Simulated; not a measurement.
Input (r2SCAN0/def2-TZVPD):

Input:
```yaml
crystal:
  periodic: [false, false, false]
  atoms:
    - {symbol: C, position_ang: [0.00227663, 1.20322040, 0.44486336]}
    - {symbol: C, position_ang: [-0.00323775, -1.10658101, 0.32114868]}
    - {symbol: C, position_ang: [0.75429655, 0.05058455, -0.25644294]}
    - {symbol: C, position_ang: [-0.75323020, 0.05431008, -0.25880444]}
    - {symbol: H, position_ang: [0.00551906, 2.07512735, -0.24949554]}
    - {symbol: H, position_ang: [-0.00521134, -1.21291184, 1.41329693]}
    - {symbol: H, position_ang: [-0.00467620, -2.04349842, -0.23866461]}
    - {symbol: H, position_ang: [1.26715092, -0.01708750, -1.21288037]}
    - {symbol: H, position_ang: [-1.26341383, -0.01083375, -1.21684443]}
basis:
  gaussian:
    orbitals: def2-TZVPD
hamiltonian:
  xc: {name: r2SCAN0}
total_charge: -1
output: {forces: true}
```

End of the output:

```
integrals: 0.08 GiB planned
951 factors; their error is unknown
mean field: 0.95 GiB planned
mean field evaluation 1: about -4220.5445 eV, gradient 3.4e1 eV
mean field evaluation 2: about -4210.7842 eV, gradient 6.4e1 eV
mean field evaluation 4: about -4223.6945 eV, gradient 4.3e0 eV
mean field evaluation 8: about -4223.7458 eV, gradient 9.9e-2 eV
mean field evaluation 16: about -4223.7270 eV, gradient 6.7e-4 eV
mean field -4223.72702066 eV, -155.2191050641 hartree, gradient 2.5e-5 eV, S^2 0.000000; 0 other end points of the search recorded, 0 dependent functions left out
the calculation of the forces begins
reference -4223.72703315 eV, -155.2191055231 hartree; 15, 15 occupied and 178, 178 virtual orbitals, 951 factors
Total energy: -4223.72703315 eV, -155.2191055231 hartree
Atom 0 at     0.002277     1.203220     0.444863 Å, force    -0.000430    -0.388507    -0.338222 eV/Å
Atom 1 at    -0.003238    -1.106581     0.321149 Å, force     0.000807     0.275839    -0.079922 eV/Å
Atom 2 at     0.754297     0.050585    -0.256443 Å, force    -0.445088     0.000706     0.106028 eV/Å
Atom 3 at    -0.753230     0.054310    -0.258804 Å, force     0.444752    -0.001493     0.107422 eV/Å
Atom 4 at     0.005519     2.075127    -0.249496 Å, force    -0.000414    -0.125172     0.066640 eV/Å
Atom 5 at    -0.005211    -1.212912     1.413297 Å, force     0.000324     0.047737    -0.131833 eV/Å
Atom 6 at    -0.004676    -2.043498    -0.238665 Å, force     0.000244     0.124559     0.040776 eV/Å
Atom 7 at     1.267151    -0.017087    -1.212880 Å, force    -0.052518     0.033296     0.114473 eV/Å
Atom 8 at    -1.263414    -0.010834    -1.216844 Å, force     0.052323     0.033036     0.114637 eV/Å
Dipole moment:    -0.000639    -0.708506    -0.709965 e Å
```

It need not be the lowest isomer of its formula. Whether it binds its extra electron was not tested at this geometry.
